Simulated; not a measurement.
# Molecular dynamics of CH3NOS

input.yaml

```yaml
crystal:
  periodic: [false, false, false]
  atoms:
    - { symbol: "N", position_ang: [-1.101167, 0.721703, -0.907867] }
    - { symbol: C, position_ang: [-0.478144, -0.28136, -0.261107] }
    - { symbol: O, position_ang: [0.858174, -0.163998, -0.552653] }
    - { symbol: S, position_ang: [-0.979683, -1.508277, 0.683171] }
    - { symbol: H, position_ang: [-2.149391, 0.731611, -0.667696] }
    - { symbol: H, position_ang: [-0.676063, 1.335523, -1.656798] }
    - { symbol: H, position_ang: [1.430037, -0.656971, 0.163928] }
basis:
  gaussian: { orbitals: def2-SVP }
hamiltonian:
  xc: pbe
  dispersion: d4
md:
  timestep: 0.25
  n_steps: 150
  ensemble: nvt_langevin
  temperature: 700.0
  initial_velocities: maxwell_boltzmann
  seed: 525766
  friction: 0.001
scf:
  lower_state_search: "off"
```

Command:

```bash
$ dft run input.yaml --threads 1 --pin off --max-ram 2048MiB --backend cpu --events-out ev --progress --plain --runs-dir out
```

It goes on from the last frame of an earlier run, with new velocities.

Output, in part (one step line in 2, the closing report, with atoms numbered from 0):

```
md step     0: t =     0.00 fs  T =   600.0 K  F+E_penalty+E_count = -15441.71731154 eV  E_kin = 0.542892 eV  (19 SCF iters)
md step     2: t =     0.50 fs  T =   650.6 K  F+E_penalty+E_count = -15441.76048000 eV  E_kin = 0.588642 eV  (22 SCF iters)
md step     4: t =     1.00 fs  T =   720.2 K  F+E_penalty+E_count = -15441.81990606 eV  E_kin = 0.651641 eV  (22 SCF iters)
md step     6: t =     1.50 fs  T =   766.5 K  F+E_penalty+E_count = -15441.87715064 eV  E_kin = 0.693513 eV  (22 SCF iters)
md step     8: t =     2.00 fs  T =   796.6 K  F+E_penalty+E_count = -15441.91294510 eV  E_kin = 0.720750 eV  (22 SCF iters)
md step    10: t =     2.50 fs  T =   794.2 K  F+E_penalty+E_count = -15441.91464119 eV  E_kin = 0.718640 eV  (22 SCF iters)
md step    12: t =     3.00 fs  T =   740.3 K  F+E_penalty+E_count = -15441.87915978 eV  E_kin = 0.669800 eV  (22 SCF iters)
md step    14: t =     3.50 fs  T =   674.0 K  F+E_penalty+E_count = -15441.82204116 eV  E_kin = 0.609883 eV  (22 SCF iters)
md step    16: t =     4.00 fs  T =   620.5 K  F+E_penalty+E_count = -15441.77144475 eV  E_kin = 0.561466 eV  (22 SCF iters)
md step    18: t =     4.50 fs  T =   601.4 K  F+E_penalty+E_count = -15441.75473827 eV  E_kin = 0.544167 eV  (22 SCF iters)
md step    20: t =     5.00 fs  T =   624.2 K  F+E_penalty+E_count = -15441.77849504 eV  E_kin = 0.564771 eV  (22 SCF iters)
md step    22: t =     5.50 fs  T =   656.4 K  F+E_penalty+E_count = -15441.82298845 eV  E_kin = 0.593921 eV  (22 SCF iters)
md step    24: t =     6.00 fs  T =   699.9 K  F+E_penalty+E_count = -15441.85918035 eV  E_kin = 0.633258 eV  (22 SCF iters)
md step    26: t =     6.50 fs  T =   702.3 K  F+E_penalty+E_count = -15441.86616546 eV  E_kin = 0.635469 eV  (22 SCF iters)
md step    28: t =     7.00 fs  T =   671.2 K  F+E_penalty+E_count = -15441.83959396 eV  E_kin = 0.607294 eV  (22 SCF iters)
md step    30: t =     7.50 fs  T =   625.6 K  F+E_penalty+E_count = -15441.78883321 eV  E_kin = 0.566065 eV  (22 SCF iters)
md step    32: t =     8.00 fs  T =   560.6 K  F+E_penalty+E_count = -15441.72897702 eV  E_kin = 0.507285 eV  (22 SCF iters)
md step    34: t =     8.50 fs  T =   509.0 K  F+E_penalty+E_count = -15441.67673518 eV  E_kin = 0.460544 eV  (22 SCF iters)
md step    36: t =     9.00 fs  T =   484.0 K  F+E_penalty+E_count = -15441.64546422 eV  E_kin = 0.437943 eV  (22 SCF iters)
md step    38: t =     9.50 fs  T =   471.1 K  F+E_penalty+E_count = -15441.64056937 eV  E_kin = 0.426266 eV  (22 SCF iters)
md step    40: t =    10.00 fs  T =   495.2 K  F+E_penalty+E_count = -15441.66078666 eV  E_kin = 0.448083 eV  (22 SCF iters)
md step    42: t =    10.50 fs  T =   532.5 K  F+E_penalty+E_count = -15441.69647556 eV  E_kin = 0.481795 eV  (22 SCF iters)
md step    44: t =    11.00 fs  T =   568.9 K  F+E_penalty+E_count = -15441.73181140 eV  E_kin = 0.514714 eV  (22 SCF iters)
md step    46: t =    11.50 fs  T =   591.8 K  F+E_penalty+E_count = -15441.75030185 eV  E_kin = 0.535442 eV  (22 SCF iters)
md step    48: t =    12.00 fs  T =   580.6 K  F+E_penalty+E_count = -15441.73991743 eV  E_kin = 0.525336 eV  (22 SCF iters)
md step    50: t =    12.50 fs  T =   551.2 K  F+E_penalty+E_count = -15441.69819258 eV  E_kin = 0.498704 eV  (22 SCF iters)
md step    52: t =    13.00 fs  T =   489.6 K  F+E_penalty+E_count = -15441.63773088 eV  E_kin = 0.442998 eV  (22 SCF iters)
md step    54: t =    13.50 fs  T =   427.2 K  F+E_penalty+E_count = -15441.58834510 eV  E_kin = 0.386533 eV  (22 SCF iters)
md step    56: t =    14.00 fs  T =   412.8 K  F+E_penalty+E_count = -15441.57332001 eV  E_kin = 0.373549 eV  (22 SCF iters)
md step    58: t =    14.50 fs  T =   441.3 K  F+E_penalty+E_count = -15441.59963229 eV  E_kin = 0.399255 eV  (22 SCF iters)
md step    60: t =    15.00 fs  T =   492.0 K  F+E_penalty+E_count = -15441.65485011 eV  E_kin = 0.445202 eV  (22 SCF iters)
md step    62: t =    15.50 fs  T =   570.3 K  F+E_penalty+E_count = -15441.71152213 eV  E_kin = 0.515987 eV  (22 SCF iters)
md step    64: t =    16.00 fs  T =   615.1 K  F+E_penalty+E_count = -15441.74927182 eV  E_kin = 0.556544 eV  (22 SCF iters)
md step    66: t =    16.50 fs  T =   619.5 K  F+E_penalty+E_count = -15441.75882991 eV  E_kin = 0.560564 eV  (22 SCF iters)
md step    68: t =    17.00 fs  T =   604.7 K  F+E_penalty+E_count = -15441.74366064 eV  E_kin = 0.547176 eV  (22 SCF iters)
md step    70: t =    17.50 fs  T =   571.9 K  F+E_penalty+E_count = -15441.71467194 eV  E_kin = 0.517462 eV  (22 SCF iters)
md step    72: t =    18.00 fs  T =   537.5 K  F+E_penalty+E_count = -15441.68763392 eV  E_kin = 0.486381 eV  (22 SCF iters)
md step    74: t =    18.50 fs  T =   535.6 K  F+E_penalty+E_count = -15441.67672991 eV  E_kin = 0.484660 eV  (23 SCF iters)
md step    76: t =    19.00 fs  T =   543.9 K  F+E_penalty+E_count = -15441.68899646 eV  E_kin = 0.492172 eV  (23 SCF iters)
md step    78: t =    19.50 fs  T =   563.9 K  F+E_penalty+E_count = -15441.72454372 eV  E_kin = 0.510249 eV  (22 SCF iters)
md step    80: t =    20.00 fs  T =   604.9 K  F+E_penalty+E_count = -15441.77622359 eV  E_kin = 0.547334 eV  (22 SCF iters)
md step    82: t =    20.50 fs  T =   664.7 K  F+E_penalty+E_count = -15441.83377799 eV  E_kin = 0.601469 eV  (22 SCF iters)
md step    84: t =    21.00 fs  T =   717.9 K  F+E_penalty+E_count = -15441.87999311 eV  E_kin = 0.649611 eV  (22 SCF iters)
md step    86: t =    21.50 fs  T =   741.3 K  F+E_penalty+E_count = -15441.89836103 eV  E_kin = 0.670788 eV  (22 SCF iters)
md step    88: t =    22.00 fs  T =   718.7 K  F+E_penalty+E_count = -15441.87897362 eV  E_kin = 0.650323 eV  (22 SCF iters)
md step    90: t =    22.50 fs  T =   658.0 K  F+E_penalty+E_count = -15441.82774601 eV  E_kin = 0.595402 eV  (22 SCF iters)
md step    92: t =    23.00 fs  T =   589.0 K  F+E_penalty+E_count = -15441.76413832 eV  E_kin = 0.532937 eV  (22 SCF iters)
md step    94: t =    23.50 fs  T =   517.6 K  F+E_penalty+E_count = -15441.71353174 eV  E_kin = 0.468325 eV  (22 SCF iters)
md step    96: t =    24.00 fs  T =   506.0 K  F+E_penalty+E_count = -15441.69578268 eV  E_kin = 0.457824 eV  (22 SCF iters)
md step    98: t =    24.50 fs  T =   514.5 K  F+E_penalty+E_count = -15441.70987043 eV  E_kin = 0.465528 eV  (22 SCF iters)
md step   100: t =    25.00 fs  T =   557.4 K  F+E_penalty+E_count = -15441.74034465 eV  E_kin = 0.504364 eV  (22 SCF iters)
md step   102: t =    25.50 fs  T =   583.1 K  F+E_penalty+E_count = -15441.76043122 eV  E_kin = 0.527611 eV  (23 SCF iters)
md step   104: t =    26.00 fs  T =   574.1 K  F+E_penalty+E_count = -15441.75383439 eV  E_kin = 0.519442 eV  (23 SCF iters)
md step   106: t =    26.50 fs  T =   550.8 K  F+E_penalty+E_count = -15441.72022496 eV  E_kin = 0.498338 eV  (23 SCF iters)
md step   108: t =    27.00 fs  T =   502.8 K  F+E_penalty+E_count = -15441.67072241 eV  E_kin = 0.454975 eV  (23 SCF iters)
md step   110: t =    27.50 fs  T =   442.2 K  F+E_penalty+E_count = -15441.62228939 eV  E_kin = 0.400144 eV  (23 SCF iters)
md step   112: t =    28.00 fs  T =   406.4 K  F+E_penalty+E_count = -15441.59109313 eV  E_kin = 0.367686 eV  (23 SCF iters)
md step   114: t =    28.50 fs  T =   399.7 K  F+E_penalty+E_count = -15441.58852595 eV  E_kin = 0.361637 eV  (23 SCF iters)
md step   116: t =    29.00 fs  T =   439.1 K  F+E_penalty+E_count = -15441.61849945 eV  E_kin = 0.397299 eV  (23 SCF iters)
md step   118: t =    29.50 fs  T =   515.4 K  F+E_penalty+E_count = -15441.67600500 eV  E_kin = 0.466354 eV  (23 SCF iters)
md step   120: t =    30.00 fs  T =   609.4 K  F+E_penalty+E_count = -15441.74737484 eV  E_kin = 0.551432 eV  (22 SCF iters)
md step   122: t =    30.50 fs  T =   669.5 K  F+E_penalty+E_count = -15441.81008208 eV  E_kin = 0.605810 eV  (22 SCF iters)
md step   124: t =    31.00 fs  T =   709.3 K  F+E_penalty+E_count = -15441.84524196 eV  E_kin = 0.641795 eV  (22 SCF iters)
md step   126: t =    31.50 fs  T =   704.0 K  F+E_penalty+E_count = -15441.84423147 eV  E_kin = 0.636999 eV  (22 SCF iters)
md step   128: t =    32.00 fs  T =   692.4 K  F+E_penalty+E_count = -15441.81512782 eV  E_kin = 0.626463 eV  (22 SCF iters)
md step   130: t =    32.50 fs  T =   663.2 K  F+E_penalty+E_count = -15441.78644497 eV  E_kin = 0.600032 eV  (22 SCF iters)
md step   132: t =    33.00 fs  T =   661.1 K  F+E_penalty+E_count = -15441.78984604 eV  E_kin = 0.598172 eV  (22 SCF iters)
md step   134: t =    33.50 fs  T =   709.2 K  F+E_penalty+E_count = -15441.83689164 eV  E_kin = 0.641705 eV  (22 SCF iters)
md step   136: t =    34.00 fs  T =   775.5 K  F+E_penalty+E_count = -15441.91209505 eV  E_kin = 0.701675 eV  (22 SCF iters)
md step   138: t =    34.50 fs  T =   852.6 K  F+E_penalty+E_count = -15441.98170362 eV  E_kin = 0.771417 eV  (22 SCF iters)
md step   140: t =    35.00 fs  T =   880.9 K  F+E_penalty+E_count = -15442.01701902 eV  E_kin = 0.797048 eV  (22 SCF iters)
md step   142: t =    35.50 fs  T =   878.8 K  F+E_penalty+E_count = -15442.00724222 eV  E_kin = 0.795171 eV  (22 SCF iters)
md step   144: t =    36.00 fs  T =   831.3 K  F+E_penalty+E_count = -15441.96003734 eV  E_kin = 0.752187 eV  (22 SCF iters)
md step   146: t =    36.50 fs  T =   756.5 K  F+E_penalty+E_count = -15441.89404290 eV  E_kin = 0.684453 eV  (22 SCF iters)
md step   148: t =    37.00 fs  T =   689.3 K  F+E_penalty+E_count = -15441.83093009 eV  E_kin = 0.623717 eV  (22 SCF iters)
md step   150: t =    37.50 fs  T =   645.1 K  F+E_penalty+E_count = -15441.78663126 eV  E_kin = 0.583723 eV  (22 SCF iters)
Total energy: -15441.78665706 eV, -567.4751928279 hartree
Atom 0 at    -1.141221     0.810756    -0.582942 Å, force     0.896479     1.284582    -1.032465 eV/Å
Atom 1 at    -0.361816    -0.298186    -0.327427 Å, force    -1.393807     0.709720     1.840329 eV/Å
Atom 2 at     0.928463    -0.107932    -0.610971 Å, force     1.821042    -1.714224    -0.434682 eV/Å
Atom 3 at    -0.970020    -1.546934     0.601559 Å, force     0.180204    -0.486080    -0.472564 eV/Å
Atom 4 at    -2.157212     0.855333    -0.295420 Å, force     1.626026    -0.232437    -0.369116 eV/Å
Atom 5 at    -0.638049     1.679767    -0.991931 Å, force    -1.253101    -1.644286     0.751272 eV/Å
Atom 6 at     1.482664    -0.981787    -0.411687 Å, force    -1.876844     2.082725    -0.282775 eV/Å
Dipole moment:     0.158952     0.564788    -0.314233 e Å
```

All steps were run. A run of 0.037 ps of so small a system gives no equilibrium averages.

The same pairs are bonded in the first frame and the last. Pairs count as bonded within 1.25 times the sum of covalent radii (0.12 Å more for H–H).

Last frame:

```xyz
7
Properties=species:S:1:pos:R:3
N -1.141 0.811 -0.583
C -0.362 -0.298 -0.327
O 0.928 -0.108 -0.611
S -0.970 -1.547 0.602
H -2.157 0.855 -0.295
H -0.638 1.680 -0.992
H 1.483 -0.982 -0.412
```

Run time: 3 min on 1 thread of Arm Neoverse V1, with other jobs on the host, peak memory 0.093 GiB.
